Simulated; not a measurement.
The input, for the program:

```yaml
crystal:
  periodic: [false, false, false]
  atoms:
    - {symbol: B, position_ang: [0.000000, 0.024631, 0.707241]}
    - {symbol: N, position_ang: [0.000000, -0.043245, -0.619792]}
    - {symbol: H, position_ang: [0.000000, 1.115161, 1.232352]}
    - {symbol: H, position_ang: [0.000000, -0.969115, 1.385961]}
    - {symbol: H, position_ang: [0.000000, 0.190722, -1.591212]}
basis:
  gaussian: {orbitals: "6-31++G**"}
total_charge: 1
magnetization: {spin_polarized: true, initial_magnetization: 2}
hamiltonian: {xc: {name: r2SCAN}}
correlation: {method: ccsd_t, electrons: outside_noble_gas}
accuracy: high
scf: {lower_state_search: off}
output: {forces: true}
```

```sh
$ dft run in.yaml --threads 1 --pin off --events-out ev --progress --plain --max-ram 2393MiB
```

Output:

```
these checks for a lower state are left out or cut short: starts, cluster_reference, orbital_swaps, neighbouring_geometries, increment
1125 factors; integrals over basis functions are off by at most 3.2e-9 eV
mean field evaluation 1: about -2175.4378 eV, gradient 7.0e1 eV
mean field evaluation 2: about -2175.4375 eV, gradient 7.0e1 eV
mean field evaluation 4: about -2187.0308 eV, gradient 3.8e1 eV
mean field evaluation 8: about -2201.3450 eV, gradient 8.7e-1 eV
mean field evaluation 16: about -2201.3459 eV, gradient 1.4e-4 eV
mean field -2201.34594662 eV, -80.8979714125 hartree, gradient 2.8e-8 eV, S^2 2.012155; 0 other end points of the search recorded, 0 dependent functions left out
2 core orbitals not correlated: weight in the atoms' cores, before any rotation towards them, 1.000 or more for the frozen orbitals, at most 0.000 for the correlated occupied ones
reference -2189.81068008 eV, -80.4740581860 hartree; 6, 4 occupied and 48, 50 virtual orbitals, 1125 factors
second order -5.52634994 eV of doubles, -0.21912964 eV of singles
cycle   1  -6.17827339 eV  change   -4.3e-1 eV  update   4.9e-2
cycle   2  -6.36131480 eV  change   -1.8e-1 eV  update   2.0e-2
cycle   3  -6.39947938 eV  change   -3.8e-2 eV  update   7.6e-3
cycle   4  -6.40163385 eV  change   -2.2e-3 eV  update   3.3e-3
cycle   5  -6.40201916 eV  change   -3.9e-4 eV  update   1.1e-3
cycle   6  -6.40236098 eV  change   -3.4e-4 eV  update   5.2e-4
cycle   7  -6.40249106 eV  change   -1.3e-4 eV  update   2.2e-4
cycle   8  -6.40247709 eV  change    1.4e-5 eV  update   7.0e-5
cycle   9  -6.40248047 eV  change   -3.4e-6 eV  update   2.6e-5
cycle  10  -6.40248476 eV  change   -4.3e-6 eV  update   9.6e-6
cycle  11  -6.40248443 eV  change    3.3e-7 eV  update   3.5e-6
cycle  12  -6.40248424 eV  change    1.9e-7 eV  update   1.2e-6
cycle  13  -6.40248393 eV  change    3.2e-7 eV  update   4.1e-7
cycle  14  -6.40248383 eV  change    9.9e-8 eV  update   1.6e-7
cycle  15  -6.40248384 eV  change   -1.3e-8 eV  update   6.5e-8
cycle  16  -6.40248382 eV  change    2.4e-8 eV  update   3.2e-8
cycle  17  -6.40248383 eV  change   -1.5e-8 eV  update   1.8e-8
cycle  18  -6.40248387 eV  change   -3.8e-8 eV  update   7.3e-8
cycle  19  -6.40248387 eV  change   -5.6e-9 eV  update   2.2e-8
cycle  20  -6.40248387 eV  change    1.1e-9 eV  update   7.5e-9
cycle  21  -6.40248387 eV  change    1.3e-9 eV  update   2.6e-9
cycle  22  -6.40248387 eV  change   4.0e-10 eV  update  8.2e-10
perturbative correction -0.15105877 eV, -0.0055513074 hartree
the calculation of the forces begins
Total energy: -2196.36422272 eV, -80.7148964359 hartree
Atom 0 at     0.000000     0.024631     0.707241 Å, force     0.000000     0.196182     5.955628 eV/Å
Atom 1 at     0.000000    -0.043245    -0.619792 Å, force    -0.000000    -0.509590    -4.437783 eV/Å
Atom 2 at     0.000000     1.115161     1.232352 Å, force    -0.000000    -0.139876    -0.103555 eV/Å
Atom 3 at     0.000000    -0.969115     1.385961 Å, force    -0.000000     0.194771    -0.161591 eV/Å
Atom 4 at     0.000000     0.190722    -1.591212 Å, force    -0.000000     0.258513    -1.252699 eV/Å
Dipole moment:    -0.000000     0.078528    -0.302516 e Å
Checks for a lower state left out: starts, cluster_reference, orbital_swaps, neighbouring_geometries, increment
```

Forces (eV/Å):
```
B    0.000  0.196  5.956
N    0.000 -0.510 -4.438
H    0.000 -0.140 -0.104
H    0.000  0.195 -0.162
H    0.000  0.259 -1.253
```

Ran on 1 thread of INTEL XEON PLATINUM 8581C, shared host: 20 s wall, 0.46 GiB peak host memory.

Hardware: one thread of Intel Xeon Platinum 8581C. The machine was shared with other jobs. The program was a development build.
